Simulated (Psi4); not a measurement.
thiooxirane (C$_{2}$H$_{4}$S), singlet, at a GFN2-xTB geometry. Base run: M06-2X/def2-SV(P) (Psi4 1.11).

Geometry (Å):
```xyz
7

C      0.0117    -0.7271    -0.7985
S      0.0026    -0.0138     0.8534
C     -0.0166     0.7526    -0.7744
H     -0.8888    -1.2598    -1.0721
H      0.9305    -1.2249    -1.0772
H      0.8823     1.2940    -1.0361
H     -0.9370     1.2592    -1.0311
```
Charge 0, spin multiplicity 1.
All else is at Psi4's defaults (density fitting).
Base energy -476.53341 Eh.

The base run was repeated with changes; each row names its change, and settings that it needs were set with it.

| change | ΔE vs base (eV) | <S^2> | SCF cycles | dipole (D) |
|---|---|---|---|---|
| base | 0.00 | 0.000 | 8 | 1.78 |
| charge = 0; multiplicity = 5 | 12.93 | 6.004 | 9 | 0.08 |
| charge = 1; multiplicity = 2 | … | … | 9 | - |
| charge = 0; multiplicity = 3 | 5.03 | 2.004 | 9 | 0.38 |
| reference = unrestricted | 0.00 | 0.000 | 8 | 1.78 |
| charge = 2; multiplicity = 1 | 27.67 | 0.000 | 8 | - |
| charge = -1; multiplicity = 2 | 3.14 | 0.753 | 10 | - |
| charge = 1; multiplicity = 4 | … | … | 8 | - |

Question: Complete the blanks.

Answer: 
- charge = 1; multiplicity = 2, ΔE vs base (eV): 9.13
- charge = 1; multiplicity = 2, <S^2>: 0.754
- charge = 1; multiplicity = 4, ΔE vs base (eV): 16.27
- charge = 1; multiplicity = 4, <S^2>: 3.756

Open shells are given as the SCF converged; they aren't shown to be the lowest states, and a large step between rows can be another state.

All states are at the same geometry, so the differences are vertical. Another spin state of an ion may lie lower. Anions depend strongly on diffuse functions, and one that lies above the neutral species isn't bound at this level. A row whose <S^2> is well above S(S+1) is a mixture of spin states.
